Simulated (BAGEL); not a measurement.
# C2H5O− (ethanolate): HF/def2-SVPD (density fitting with cc-pvqz-jkfit)

What is the energy change on altering one bond length of C2H5O− (ethanolate) at HF/def2-SVPD (density fitting with cc-pvqz-jkfit)? 

Program for the calculation: BAGEL 1.2.2.

1 further run of the same task is left out (set aside as unsound or not needed). Runs told in other sessions of the task aren't counted.

## 1. Starting point

The species is C2H5O− (8 atoms), meant as a singlet with charge -1. SMILES: `CC[O-]`. The coordinates come from a PBE0-D4/def2-TZVPD relaxation.

Bond lengths: C1–C2 1.548 Å, C2–O3 1.325 Å, C1–H4 1.103 Å, C1–H5 1.097 Å, C1–H6 1.097 Å, C2–H7 1.138 Å, C2–H8 1.138 Å. Some angles: C1–C2–O3 114.4°, C1–C2–H7 104.5°, C1–C2–H8 104.5°, O3–C2–H7 114.8°, O3–C2–H8 114.8°, C2–C1–H4 112.2°, C2–C1–H5 109.5°, C2–C1–H6 109.5°, H7–C2–H8 102.5°, H4–C1–H5 108.9°.

## 2. A single-point energy at HF/def2-SVPD (density fitting with cc-pvqz-jkfit)

File job.json:

```json
{ "bagel" : [

{
  "title" : "molecule",
  "basis" : "def2-svpd.json",
  "df_basis" : "cc-pvqz-jkfit",
  "angstrom" : true,
  "geometry" : [
    { "atom" : "C", "xyz" : [      -0.440680,       0.576090,      -0.258010 ] },
    { "atom" : "C", "xyz" : [       0.455590,      -0.573780,       0.261950 ] },
    { "atom" : "O", "xyz" : [       1.696460,      -0.210870,       0.553250 ] },
    { "atom" : "H", "xyz" : [      -1.463760,       0.234370,      -0.488810 ] },
    { "atom" : "H", "xyz" : [       0.003400,       1.006710,      -1.163790 ] },
    { "atom" : "H", "xyz" : [      -0.492690,       1.370710,       0.496300 ] },
    { "atom" : "H", "xyz" : [       0.369470,      -1.383990,      -0.532330 ] },
    { "atom" : "H", "xyz" : [      -0.127780,      -1.019260,       1.131420 ] }
  ]
},

{
  "title" : "hf",
  "charge" : -1
},

{
  "title" : "print",
  "file" : "orbitals.molden",
  "orbitals" : true
}

]}
```

The basis set def2-SVPD is read from a file made from the Basis Set Exchange's data (not shown).

On the command line:

```
BAGEL_NUM_THREADS=1 BAGEL job.json > job.out
```

Standard output:

```text
* using 1 threads per process

  ===============================================================
  ===============================================================

  *** Geometry ***

  { "atom" : "C", "xyz" : [     -0.832765,      1.088652,     -0.487568 ] },
  { "atom" : "C", "xyz" : [      0.860940,     -1.084287,      0.495014 ] },
  { "atom" : "O", "xyz" : [      3.205845,     -0.398487,      1.045491 ] },
  { "atom" : "H", "xyz" : [     -2.766106,      0.442895,     -0.923717 ] },
  { "atom" : "H", "xyz" : [      0.006425,      1.902406,     -2.199244 ] },
  { "atom" : "H", "xyz" : [     -0.931049,      2.590266,      0.937871 ] },
  { "atom" : "H", "xyz" : [      0.698197,     -2.615362,     -1.005958 ] },
  { "atom" : "H", "xyz" : [     -0.241469,     -1.926122,      2.138074 ] },

  Number of auxiliary basis functions:      573

  Since a DF basis is specified, we compute 2- and 3-index integrals:
    o Being stored without compression. Storage requirement is 0.049 GB

  Number of basis functions:      103
  Number of electrons      :       25

    * METHOD: MOLECULE                             0.35

  *** RHF ***

  === Nuclear Repulsion ===
    74.4116173354

      * DIIS with orbital gradients will be used.

  === RHF iteration (def2-svpd.json) ===
      0       -153.01530691          0.02407697           0.07
      1       -153.08332069          0.02387912           0.09
      2       -153.34217216          0.00288689           0.07
      3       -153.34633660          0.00120338           0.07
      4       -153.34704887          0.00019756           0.07
      5       -153.34708627          0.00007389           0.07
      6       -153.34709165          0.00003049           0.07
      7       -153.34709295          0.00000748           0.07
      8       -153.34709304          0.00000267           0.07
      9       -153.34709305          0.00000126           0.07
     10       -153.34709305          0.00000045           0.07
     11       -153.34709305          0.00000016           0.07
     12       -153.34709305          0.00000006           0.07
     13       -153.34709305          0.00000002           0.07
     14       -153.34709305          0.00000001           0.07
    * SCF iteration converged.

    * Permanent dipole moment:
           (    1.695836,    -0.247592,     0.561128) a.u.

    * METHOD: HF                                   1.20

    * METHOD: PRINT                                0.03

  ===============================================================
```

It took 1.7 s on 1 thread of Arm Neoverse V1, shared host.

## 3. The distorted shape

File calc.json:

```json
{ "bagel" : [

{
  "title" : "molecule",
  "basis" : "def2-svpd.json",
  "df_basis" : "cc-pvqz-jkfit",
  "angstrom" : true,
  "geometry" : [
    { "atom" : "C", "xyz" : [      -1.157672,       1.495955,      -0.673964 ] },
    { "atom" : "C", "xyz" : [       0.455590,      -0.573780,       0.261950 ] },
    { "atom" : "O", "xyz" : [       1.696460,      -0.210870,       0.553250 ] },
    { "atom" : "H", "xyz" : [      -2.180752,       1.154235,      -0.904764 ] },
    { "atom" : "H", "xyz" : [      -0.713592,       1.926575,      -1.579744 ] },
    { "atom" : "H", "xyz" : [      -1.209682,       2.290575,       0.080346 ] },
    { "atom" : "H", "xyz" : [       0.369470,      -1.383990,      -0.532330 ] },
    { "atom" : "H", "xyz" : [      -0.127780,      -1.019260,       1.131420 ] }
  ]
},

{ "title" : "hf", "charge" : -1 },

{ "title" : "print", "file" : "orbitals.molden", "orbitals" : true }

]}
```

The basis set def2-SVPD is read from a file made from the Basis Set Exchange's data (not shown).

On the command line:

```
BAGEL_NUM_THREADS=1 BAGEL calc.json > calc.out
```

Standard output:

```text
* using 1 threads per process

  ===============================================================
  ===============================================================

  *** Geometry ***

  { "atom" : "C", "xyz" : [     -2.187683,      2.826945,     -1.273607 ] },
  { "atom" : "C", "xyz" : [      0.860940,     -1.084287,      0.495014 ] },
  { "atom" : "O", "xyz" : [      3.205845,     -0.398487,      1.045491 ] },
  { "atom" : "H", "xyz" : [     -4.121024,      2.181188,     -1.709756 ] },
  { "atom" : "H", "xyz" : [     -1.348493,      3.640699,     -2.985284 ] },
  { "atom" : "H", "xyz" : [     -2.285968,      4.328559,      0.151832 ] },
  { "atom" : "H", "xyz" : [      0.698197,     -2.615362,     -1.005958 ] },
  { "atom" : "H", "xyz" : [     -0.241469,     -1.926122,      2.138074 ] },

  Number of auxiliary basis functions:      573

  Since a DF basis is specified, we compute 2- and 3-index integrals:
    o Being stored without compression. Storage requirement is 0.049 GB

  Number of basis functions:      103
  Number of electrons      :       25

    * METHOD: MOLECULE                             0.34

  *** RHF ***

  === Nuclear Repulsion ===
    61.4940236958

      * DIIS with orbital gradients will be used.

  === RHF iteration (def2-svpd.json) ===
      0       -152.94388081          0.02281753           0.07
      1       -153.07222111          0.01874697           0.07
      2       -153.23043434          0.00275966           0.07
      3       -153.23407278          0.00136617           0.07
      4       -153.23501204          0.00020517           0.07
      5       -153.23505333          0.00010280           0.07
      6       -153.23506402          0.00004623           0.07
      7       -153.23506862          0.00001318           0.07
      8       -153.23506891          0.00000425           0.07
      9       -153.23506893          0.00000146           0.07
     10       -153.23506894          0.00000059           0.07
     11       -153.23506894          0.00000028           0.07
     12       -153.23506894          0.00000011           0.07
     13       -153.23506894          0.00000005           0.07
     14       -153.23506894          0.00000001           0.07
     15       -153.23506894          0.00000001           0.07
    * SCF iteration converged.

    * Permanent dipole moment:
           (    0.169179,     1.126465,    -0.196383) a.u.

    * METHOD: HF                                   1.25

    * METHOD: PRINT                                0.03

  ===============================================================
```

It took 1.8 s on 1 thread of Arm Neoverse V1, shared host.

## 4. Results

At HF/def2-SVPD (density fitting with cc-pvqz-jkfit):

| quantity | value |
| --- | --- |
| first shape: total energy | -153.34709 Eh |
| first shape: HOMO energy | -3.06 eV |
| first shape: LUMO energy | 6.88 eV |
| first shape: HOMO–LUMO gap (to an unbound level, set by the basis) | 9.94 eV |
| distorted shape: total energy | -153.23507 Eh |
| distorted shape: HOMO energy | -1.87 eV |
| distorted shape: LUMO energy | 6.70 eV |
| distorted shape: HOMO–LUMO gap (to an unbound level, set by the basis) | 8.57 eV |
| energy change with the C1–C2 bond stretched from 1.548 to 2.786 Å | 3.048 eV |

With the C1–C2 bond stretched from 1.548 to 2.786 Å the energy rises by 3.05 eV (294 kJ/mol). The first shape isn't relaxed at this level, so the change isn't measured from a minimum.
